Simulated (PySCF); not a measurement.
Simulated C 1s region for bicyclo[2.1.0]pentane, `C1C[C@H]2C[C@@H]12`, binding energy against the vacuum level.

Every computed line was given a Gaussian of 1.0 eV full width at half maximum and an area set by the number of equivalent atoms; the highest printed point is 100. The calculation used PySCF 2.14.0, delta-SCF UKS SCAN, pcX-2 on the ionised atom, pcseg-1 elsewhere, spin-free X2C.

binding energy (eV), intensity and a bar:
```
    288.9          0 
    289.0          0 
    289.1          1 
    289.2          1 
    289.3          3 #
    289.4          5 #
    289.5          8 ##
    289.6         13 ####
    289.7         21 ######
    289.8         30 #########
    289.9         42 #############
    290.0         56 #################
    290.1         70 #####################
    290.2         83 #########################
    290.3         94 ############################
    290.4         99 ##############################
    290.5        100 ##############################
    290.6         95 #############################
    290.7         86 ##########################
    290.8         73 ######################
    290.9         59 ##################
    291.0         45 ##############
    291.1         33 ##########
    291.2         23 #######
    291.3         15 ####
    291.4          9 ###
    291.5          5 ##
    291.6          3 #
    291.7          2 
    291.8          1 
    291.9          0 
    292.0          0
```

How many maxima does the curve show, and how many computed lines lie under it?

The curve has 1 maximum (at 290.5 eV). Under it lie 3 lines from 3 inequivalent carbon sites. At this width some lines have no maximum of their own.

Decompose the envelope and assign each component. Numbering: `[CH2:1]1[CH2:2][C@H:3]2[CH2:4][C@@H:5]12`.

```json
{"position (eV)": "290.40", "relative area": "2", "line": "C 1s", "atoms": "C3/C5", "environment": "sp3 carbon at a ring junction"}
{"position (eV)": "290.49", "relative area": "1", "line": "C 1s", "atoms": "C4", "environment": "three-membered-ring carbon"}
{"position (eV)": "290.51", "relative area": "2", "line": "C 1s", "atoms": "C1/C2", "environment": "four-membered-ring carbon"}
```

The 3 C 1s values lie within 0.11 eV of each other; Gaussian lines of 0.5 eV full width would blend them into one maximum.

The curve has no shake-up lines and no vibrational structure. Atoms equivalent by their bonding share one computed value, that of the first of them. Geometry: PBE0-D3(BJ)/def2-SVP; no solvent, vibrations or thermal averaging.

Cost: the PySCF run behind this (13 atoms in its input) took 12 s on one thread (processor not recorded).
